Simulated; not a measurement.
Nudged elastic band run: CH8BP

Input:

```yaml
crystal:
  periodic: [false, false, false]
  atoms:
    - { symbol: B, position_ang: [0.23262, -0.61578, -0.140435] }
    - { symbol: H, position_ang: [0.254884, -1.044225, 0.983085] }
    - { symbol: C, position_ang: [1.558861, -0.443749, -0.967251] }
    - { symbol: H, position_ang: [1.714774, -1.41252, -1.466315] }
    - { symbol: H, position_ang: [1.497196, 0.306412, -1.757185] }
    - { symbol: H, position_ang: [2.444334, -0.263792, -0.35539] }
    - { symbol: H, position_ang: [-0.839269, -0.381094, -0.632915] }
    - { symbol: P, position_ang: [0.007075, 3.450787, 1.650227] }
    - { symbol: H, position_ang: [1.074715, 2.614606, 2.049462] }
    - { symbol: H, position_ang: [0.226497, 3.292756, 0.262974] }
    - { symbol: H, position_ang: [-0.986786, 2.450601, 1.742543] }
basis:
  gaussian: { orbitals: def2-SVP }
hamiltonian:
  xc: hf
neb:
  order_check: false
  images: 9
  f_tol: 0.03
  max_iterations: 60
  final_atoms:
    - { symbol: B, position_ang: [0.51625413, 0.84171048, -0.94977778] }
    - { symbol: H, position_ang: [-1.32600405, -0.25392767, 4.02736785] }
    - { symbol: C, position_ang: [1.73096104, -0.15322592, -1.09037251] }
    - { symbol: H, position_ang: [1.37181733, -1.18096878, -1.20417779] }
    - { symbol: H, position_ang: [2.25597938, 0.08498079, -2.0237395] }
    - { symbol: H, position_ang: [2.45580063, -0.1211568, -0.27602409] }
    - { symbol: H, position_ang: [-0.38052075, 0.79575485, -1.74945036] }
    - { symbol: P, position_ang: [0.29777782, 2.0473762, 0.5225658] }
    - { symbol: H, position_ang: [1.61020486, 2.51245697, 0.73646631] }
    - { symbol: H, position_ang: [-0.24754542, 3.18801089, -0.09604512] }
    - { symbol: H, position_ang: [-1.09982397, 0.19299098, 3.4719872] }
  initial_path:
    images:
      - { positions_ang: [[0.23262, -0.61578, -0.140435], [0.254884, -1.044225, 0.983085], [1.558861, -0.443749, -0.967251], [1.714774, -1.41252, -1.466315], [1.497196, 0.306412, -1.757185], [2.444334, -0.263792, -0.35539], [-0.839269, -0.381094, -0.632915], [0.007075, 3.450787, 1.650227], [1.074715, 2.614606, 2.049462], [0.226497, 3.292756, 0.262974], [-0.986786, 2.450601, 1.742543]] }
      - { positions_ang: [[0.18576494, -0.49217687, -0.11318781], [0.19840062, -0.83201531, 1.09357088], [1.52652328, -0.35749837, -0.92994052], [1.71662199, -1.34240577, -1.36015084], [1.45372095, 0.34251375, -1.75874489], [2.38738157, -0.1055925, -0.32052966], [-0.87581461, -0.30449128, -0.62962309], [0.02503332, 3.18125032, 1.45509801], [0.98686754, 2.52215707, 2.03707168], [0.36658989, 3.20361971, 0.16936313], [-0.78618848, 2.13864125, 1.72587309]] }
      - { positions_ang: [[0.13890988, -0.36857374, -0.08594062], [0.14191724, -0.61980561, 1.20405676], [1.49418555, -0.27124774, -0.89263003], [1.71846997, -1.27229154, -1.25398667], [1.41024589, 0.3786155, -1.76030477], [2.33042914, 0.052607, -0.28566932], [-0.91236021, -0.22788856, -0.62633118], [0.04299164, 2.91171363, 1.25996903], [0.89902007, 2.42970813, 2.02468136], [0.50668279, 3.11448342, 0.07575227], [-0.58559096, 1.8266815, 1.70920318]] }
      - { positions_ang: [[0.09205483, -0.24497061, -0.05869343], [0.08543385, -0.40759592, 1.31454264], [1.46184783, -0.18499712, -0.85531955], [1.72031796, -1.2021773, -1.14782251], [1.36677084, 0.41471725, -1.76186466], [2.27347671, 0.21080651, -0.25080898], [-0.94890582, -0.15128584, -0.62303927], [0.06094996, 2.64217695, 1.06484004], [0.81117261, 2.3372592, 2.01229103], [0.64677568, 3.02534712, -0.0178586], [-0.38499345, 1.51472175, 1.69253327]] }
      - { positions_ang: [[0.04519977, -0.12136748, -0.03144624], [0.02895047, -0.19538622, 1.42502853], [1.4295101, -0.09874649, -0.81800906], [1.72216595, -1.13206307, -1.04165835], [1.32329578, 0.45081901, -1.76342454], [2.21652428, 0.36900601, -0.21594864], [-0.98545142, -0.07468312, -0.61974736], [0.07890828, 2.37264027, 0.86971105], [0.72332515, 2.24481026, 1.99990071], [0.78686857, 2.93621083, -0.11146946], [-0.18439593, 1.20276201, 1.67586337]] }
      - { positions_ang: [[-0.00165529, 0.00223565, -0.00419906], [-0.02753291, 0.01682347, 1.53551441], [1.39717238, -0.01249586, -0.78069858], [1.72401394, -1.06194884, -0.93549419], [1.27982073, 0.48692076, -1.76498443], [2.15957185, 0.52720551, -0.18108829], [-1.02199703, 0.0019196, -0.61645545], [0.09686659, 2.10310358, 0.67458207], [0.63547768, 2.15236133, 1.98751039], [0.92696146, 2.84707454, -0.20508033], [0.01620159, 0.89080226, 1.65919346]] }
      - { positions_ang: [[0.10192659, 0.17013062, -0.1933148], [-0.28722714, -0.03732676, 2.03388509], [1.46393011, -0.04064187, -0.84263336], [1.65357461, -1.08575283, -0.98923091], [1.47505246, 0.40653276, -1.81673545], [2.2188176, 0.39753305, -0.20007545], [-0.89370177, 0.16068665, -0.84305443], [0.13704884, 2.09195811, 0.64417881], [0.83042312, 2.22438046, 1.73730157], [0.69206009, 2.91526181, -0.18327329], [-0.20700352, 0.75124, 2.02175221]] }
      - { positions_ang: [[0.20550848, 0.33802558, -0.38243055], [-0.54692137, -0.09147698, 2.53225578], [1.53068784, -0.06878788, -0.90456815], [1.58313529, -1.10955681, -1.04296763], [1.67028419, 0.32614477, -1.86848646], [2.27806336, 0.26786059, -0.21906261], [-0.76540651, 0.3194537, -1.06965341], [0.17723109, 2.08081263, 0.61377556], [1.02536855, 2.29639958, 1.48709276], [0.45715871, 2.98344908, -0.16146625], [-0.43020863, 0.61167775, 2.38431095]] }
      - { positions_ang: [[0.30909036, 0.50592055, -0.57154629], [-0.80661559, -0.14562721, 3.03062647], [1.59744558, -0.0969339, -0.96650294], [1.51269597, -1.1333608, -1.09670435], [1.86551592, 0.24575678, -1.92023747], [2.33730912, 0.13818812, -0.23804977], [-0.63711126, 0.47822075, -1.29625239], [0.21741333, 2.06966716, 0.58337231], [1.22031399, 2.36841871, 1.23688394], [0.22225733, 3.05163635, -0.1396592], [-0.65341375, 0.47211549, 2.7468697]] }
      - { positions_ang: [[0.41267224, 0.67381551, -0.76066204], [-1.06630982, -0.19977744, 3.52899716], [1.66420331, -0.12507991, -1.02843773], [1.44225665, -1.15716479, -1.15044107], [2.06074765, 0.16536879, -1.97198849], [2.39655487, 0.00851566, -0.25703693], [-0.508816, 0.6369878, -1.52285138], [0.25759558, 2.05852168, 0.55296906], [1.41525942, 2.44043784, 0.98667513], [-0.01264405, 3.11982362, -0.11785216], [-0.87661886, 0.33255324, 3.10942845]] }
      - { positions_ang: [[0.51625413, 0.84171048, -0.94977778], [-1.32600405, -0.25392767, 4.02736785], [1.73096104, -0.15322592, -1.09037251], [1.37181733, -1.18096878, -1.20417779], [2.25597938, 0.08498079, -2.0237395], [2.45580063, -0.1211568, -0.27602409], [-0.38052075, 0.79575485, -1.74945036], [0.29777782, 2.0473762, 0.5225658], [1.61020486, 2.51245697, 0.73646631], [-0.24754542, 3.18801089, -0.09604512], [-1.09982397, 0.19299098, 3.4719872]] }
```

Launched with:

```bash
$ dft run input.yaml --threads 1 --pin off --max-ram 2048MiB --backend cpu --events-out ev --progress --plain --runs-dir out
```

Output, in part (warnings, iteration lines):

```
NEB end point (image 0): max|allowed force component| = 1.734e-2 eV/Å (the criterion of neb.relax_end_points is 1.000e-2)
NEB end point (image 10): max|allowed force component| = 2.331e-2 eV/Å (the criterion of neb.relax_end_points is 1.000e-2)
NEB iter   1: max|band force component| = 7.602e0 eV/Å  barrier→ = 5.4164 eV  barrier← = 5.1851 eV  Δτ_max = 0.2000 Å  (370 SCF iters)
NEB iter   2: max|band force component| = 3.436e0 eV/Å  barrier→ = 2.9418 eV  barrier← = 2.7105 eV  Δτ_max = 0.2000 Å  (276 SCF iters)
NEB iter   3: max|band force component| = 2.176e0 eV/Å  barrier→ = 1.7404 eV  barrier← = 1.5091 eV  Δτ_max = 0.2000 Å  (271 SCF iters)
NEB iter   4: max|band force component| = 1.468e0 eV/Å  barrier→ = 1.6101 eV  barrier← = 1.3787 eV  Δτ_max = 0.2000 Å  (277 SCF iters)
NEB iter   5: max|band force component| = 1.695e0 eV/Å  barrier→ = 1.8214 eV  barrier← = 1.5901 eV  Δτ_max = 0.1004 Å  (275 SCF iters)
NEB iter   6: max|band force component| = 1.002e0 eV/Å  barrier→ = 1.7863 eV  barrier← = 1.5549 eV  Δτ_max = 0.1004 Å  (274 SCF iters)
NEB iter   7: max|band force component| = 6.604e-1 eV/Å  barrier→ = 1.8552 eV  barrier← = 1.6239 eV  Δτ_max = 0.1004 Å  (269 SCF iters)
NEB iter   8: max|band force component| = 9.302e-1 eV/Å  barrier→ = 1.7647 eV  barrier← = 1.5333 eV  Δτ_max = 0.0505 Å  (273 SCF iters)
NEB iter   9: max|band force component| = 6.290e-1 eV/Å  barrier→ = 1.6903 eV  barrier← = 1.4590 eV  Δτ_max = 0.0503 Å  (269 SCF iters)
NEB iter  10: max|band force component| = 8.270e-1 eV/Å  barrier→ = 1.5916 eV  barrier← = 1.3602 eV  CI = image 4  Δτ_max = 0.0503 Å  (272 SCF iters)
NEB iter  11: max|band force component| = 7.613e-1 eV/Å  barrier→ = 1.6903 eV  barrier← = 1.4590 eV  CI = image 4  Δτ_max = 0.1011 Å  (264 SCF iters)
NEB iter  12: max|band force component| = 6.962e-1 eV/Å  barrier→ = 1.7961 eV  barrier← = 1.5647 eV  CI = image 4  Δτ_max = 0.1003 Å  (263 SCF iters)
NEB iter  13: max|band force component| = 2.255e-1 eV/Å  barrier→ = 1.7709 eV  barrier← = 1.5396 eV  CI = image 4  Δτ_max = 0.1975 Å  (267 SCF iters)
NEB iter  14: max|band force component| = 3.463e-1 eV/Å  barrier→ = 1.7682 eV  barrier← = 1.5369 eV  CI = image 4  Δτ_max = 0.1003 Å  (274 SCF iters)
NEB iter  15: max|band force component| = 2.665e-1 eV/Å  barrier→ = 1.7584 eV  barrier← = 1.5270 eV  CI = image 4  Δτ_max = 0.1004 Å  (262 SCF iters)
NEB iter  16: max|band force component| = 1.962e-1 eV/Å  barrier→ = 1.7453 eV  barrier← = 1.5139 eV  CI = image 4  Δτ_max = 0.1003 Å  (263 SCF iters)
NEB iter  17: max|band force component| = 2.383e-1 eV/Å  barrier→ = 1.7273 eV  barrier← = 1.4960 eV  CI = image 4  Δτ_max = 0.0501 Å  (269 SCF iters)
NEB iter  18: max|band force component| = 2.486e-1 eV/Å  barrier→ = 1.7165 eV  barrier← = 1.4851 eV  CI = image 4  Δτ_max = 0.0250 Å  (263 SCF iters)
NEB iter  19: max|band force component| = 2.150e-1 eV/Å  barrier→ = 1.7106 eV  barrier← = 1.4792 eV  CI = image 4  Δτ_max = 0.0250 Å  (259 SCF iters)
NEB iter  20: max|band force component| = 2.128e-1 eV/Å  barrier→ = 1.7045 eV  barrier← = 1.4731 eV  CI = image 4  Δτ_max = 0.0501 Å  (258 SCF iters)
NEB iter  21: max|band force component| = 2.384e-1 eV/Å  barrier→ = 1.6917 eV  barrier← = 1.4603 eV  CI = image 4  Δτ_max = 0.1004 Å  (270 SCF iters)
NEB iter  22: max|band force component| = 2.857e-1 eV/Å  barrier→ = 1.6644 eV  barrier← = 1.4331 eV  CI = image 4  Δτ_max = 0.1004 Å  (269 SCF iters)
NEB iter  23: max|band force component| = 2.877e-1 eV/Å  barrier→ = 1.6362 eV  barrier← = 1.4049 eV  CI = image 4  Δτ_max = 0.1005 Å  (266 SCF iters)
NEB iter  24: max|band force component| = 2.957e-1 eV/Å  barrier→ = 1.6084 eV  barrier← = 1.3770 eV  CI = image 4  Δτ_max = 0.1005 Å  (272 SCF iters)
NEB iter  25: max|band force component| = 3.364e-1 eV/Å  barrier→ = 1.5821 eV  barrier← = 1.3508 eV  CI = image 4  Δτ_max = 0.0502 Å  (268 SCF iters)
NEB iter  26: max|band force component| = 2.291e-1 eV/Å  barrier→ = 1.5698 eV  barrier← = 1.3385 eV  CI = image 4  Δτ_max = 0.1005 Å  (268 SCF iters)
NEB iter  27: max|band force component| = 2.045e-1 eV/Å  barrier→ = 1.5477 eV  barrier← = 1.3163 eV  CI = image 4  Δτ_max = 0.1008 Å  (270 SCF iters)
NEB iter  28: max|band force component| = 1.772e-1 eV/Å  barrier→ = 1.5296 eV  barrier← = 1.2982 eV  CI = image 4  Δτ_max = 0.2000 Å  (268 SCF iters)
NEB iter  29: max|band force component| = 2.996e-1 eV/Å  barrier→ = 1.5088 eV  barrier← = 1.2774 eV  CI = image 4  Δτ_max = 0.1006 Å  (269 SCF iters)
NEB iter  30: max|band force component| = 2.181e-1 eV/Å  barrier→ = 1.5054 eV  barrier← = 1.2740 eV  CI = image 4  Δτ_max = 0.1009 Å  (266 SCF iters)
NEB iter  31: max|band force component| = 1.567e-1 eV/Å  barrier→ = 1.5052 eV  barrier← = 1.2738 eV  CI = image 4  Δτ_max = 0.1000 Å  (277 SCF iters)
NEB iter  32: max|band force component| = 1.561e-1 eV/Å  barrier→ = 1.5046 eV  barrier← = 1.2733 eV  CI = image 4  Δτ_max = 0.1003 Å  (266 SCF iters)
NEB iter  33: max|band force component| = 2.057e-1 eV/Å  barrier→ = 1.5047 eV  barrier← = 1.2734 eV  CI = image 4  Δτ_max = 0.0502 Å  (271 SCF iters)
NEB iter  34: max|band force component| = 1.081e-1 eV/Å  barrier→ = 1.5047 eV  barrier← = 1.2733 eV  CI = image 4  Δτ_max = 0.0503 Å  (263 SCF iters)
NEB iter  35: max|band force component| = 5.018e-2 eV/Å  barrier→ = 1.5047 eV  barrier← = 1.2733 eV  CI = image 4  Δτ_max = 0.1000 Å  (260 SCF iters)
NEB iter  36: max|band force component| = 1.051e-1 eV/Å  barrier→ = 1.5046 eV  barrier← = 1.2733 eV  CI = image 4  Δτ_max = 0.0506 Å  (253 SCF iters)
NEB iter  37: max|band force component| = 7.601e-2 eV/Å  barrier→ = 1.5046 eV  barrier← = 1.2733 eV  CI = image 4  Δτ_max = 0.0507 Å  (260 SCF iters)
NEB iter  38: max|band force component| = 8.527e-2 eV/Å  barrier→ = 1.5046 eV  barrier← = 1.2733 eV  CI = image 4  Δτ_max = 0.0251 Å  (258 SCF iters)
NEB iter  39: max|band force component| = 5.737e-2 eV/Å  barrier→ = 1.5046 eV  barrier← = 1.2733 eV  CI = image 4  Δτ_max = 0.0251 Å  (238 SCF iters)
NEB iter  40: max|band force component| = 5.108e-2 eV/Å  barrier→ = 1.5046 eV  barrier← = 1.2733 eV  CI = image 4  Δτ_max = 0.0250 Å  (239 SCF iters)
NEB iter  41: max|band force component| = 3.683e-2 eV/Å  barrier→ = 1.5046 eV  barrier← = 1.2733 eV  CI = image 4  Δτ_max = 0.0250 Å  (238 SCF iters)
NEB iter  42: max|band force component| = 7.595e-2 eV/Å  barrier→ = 1.5046 eV  barrier← = 1.2733 eV  CI = image 4  Δτ_max = 0.0125 Å  (234 SCF iters)
NEB iter  43: max|band force component| = 9.260e-2 eV/Å  barrier→ = 1.5046 eV  barrier← = 1.2733 eV  CI = image 4  Δτ_max = 0.0250 Å  (207 SCF iters)
NEB iter  44: max|band force component| = 1.022e-1 eV/Å  barrier→ = 1.5046 eV  barrier← = 1.2733 eV  CI = image 4  Δτ_max = 0.0501 Å  (229 SCF iters)
NEB iter  45: max|band force component| = 1.008e-1 eV/Å  barrier→ = 1.5046 eV  barrier← = 1.2733 eV  CI = image 4  Δτ_max = 0.1000 Å  (235 SCF iters)
NEB iter  46: max|band force component| = 1.298e-1 eV/Å  barrier→ = 1.5046 eV  barrier← = 1.2733 eV  CI = image 4  Δτ_max = 0.1000 Å  (243 SCF iters)
NEB iter  47: max|band force component| = 1.540e-1 eV/Å  barrier→ = 1.5046 eV  barrier← = 1.2733 eV  CI = image 4  Δτ_max = 0.1002 Å  (257 SCF iters)
NEB iter  48: max|band force component| = 2.185e-1 eV/Å  barrier→ = 1.5046 eV  barrier← = 1.2733 eV  CI = image 4  Δτ_max = 0.0501 Å  (255 SCF iters)
NEB iter  49: max|band force component| = 3.343e-1 eV/Å  barrier→ = 1.5046 eV  barrier← = 1.2733 eV  CI = image 4  Δτ_max = 0.0250 Å  (251 SCF iters)
NEB iter  50: max|band force component| = 5.198e-2 eV/Å  barrier→ = 1.5046 eV  barrier← = 1.2733 eV  CI = image 4  Δτ_max = 0.0506 Å  (237 SCF iters)
NEB iter  51: max|band force component| = 7.539e-2 eV/Å  barrier→ = 1.5046 eV  barrier← = 1.2733 eV  CI = image 4  Δτ_max = 0.0251 Å  (252 SCF iters)
NEB iter  52: max|band force component| = 5.279e-2 eV/Å  barrier→ = 1.5046 eV  barrier← = 1.2733 eV  CI = image 4  Δτ_max = 0.0250 Å  (236 SCF iters)
NEB iter  53: max|band force component| = 3.999e-2 eV/Å  barrier→ = 1.5046 eV  barrier← = 1.2733 eV  CI = image 4  Δτ_max = 0.0250 Å  (239 SCF iters)
NEB iter  54: max|band force component| = 4.230e-2 eV/Å  barrier→ = 1.5046 eV  barrier← = 1.2733 eV  CI = image 4  Δτ_max = 0.0251 Å  (244 SCF iters)
NEB iter  55: max|band force component| = 4.475e-2 eV/Å  barrier→ = 1.5046 eV  barrier← = 1.2733 eV  CI = image 4  Δτ_max = 0.0250 Å  (241 SCF iters)
NEB iter  56: max|band force component| = 4.817e-2 eV/Å  barrier→ = 1.5046 eV  barrier← = 1.2733 eV  CI = image 4  Δτ_max = 0.0250 Å  (243 SCF iters)
NEB iter  57: max|band force component| = 5.015e-2 eV/Å  barrier→ = 1.5046 eV  barrier← = 1.2733 eV  CI = image 4  Δτ_max = 0.0500 Å  (243 SCF iters)
NEB iter  58: max|band force component| = 5.281e-2 eV/Å  barrier→ = 1.5046 eV  barrier← = 1.2733 eV  CI = image 4  Δτ_max = 0.0993 Å  (251 SCF iters)
NEB iter  59: max|band force component| = 2.291e-1 eV/Å  barrier→ = 1.5046 eV  barrier← = 1.2733 eV  CI = image 4  Δτ_max = 0.0501 Å  (250 SCF iters)
NEB iter  60: max|band force component| = 2.999e-1 eV/Å  barrier→ = 1.5046 eV  barrier← = 1.2733 eV  CI = image 4  Δτ_max = 0.0250 Å  (256 SCF iters)
Error: NEB band did not converge after 60 iterations: max|band force component| = 3.00e-1 eV/Å (threshold 3.0e-2); raise `neb.max_iterations` in a new run, which can start from the last band evaluated (`neb.initial_path`, with `crystal.atoms` and `neb.final_atoms` set to its first and last images), …
```

It did not converge within its limit. The band didn't meet its force threshold, so its energies are provisional: the largest band force was still 0.30 eV/Å, and over the last iterations the top stayed at 1.50 eV. Neighbouring images lie up to 2.5 Å apart, so the band is torn or far too coarse. The orbitals stay closed-shell, which can raise the energy where a bond breaks towards radicals; this wasn't checked here.

Final band (atoms are numbered from 1 in the order of the input):

```
image  path coordinate (Å)  energy (eV)  B1–H2 (Å)  P8–H11 (Å)  B1–P8 (Å)
    0                 0.00         0.00       1.20        1.41       4.45
    1                 2.48         0.01       1.20        1.41       5.07
    2                 4.96         0.01       1.20        1.41       5.08
    3                 7.44         0.00       1.20        1.41       3.51
    4                 9.91         1.50       1.29        1.79       2.13
    5                11.84         0.29       2.91        3.37       1.92
    6                13.77         0.24       4.42        4.35       1.91
    7                15.69         0.25       4.26        5.17       1.91
    8                17.62         0.45       4.21        4.66       1.95
    9                19.55         0.43       4.28        4.17       1.95
   10                21.48         0.23       5.42        3.75       1.92
```

Run time: 10 min on 1 thread of Arm Neoverse V1, with other jobs on the host, peak memory 0.15 GiB.
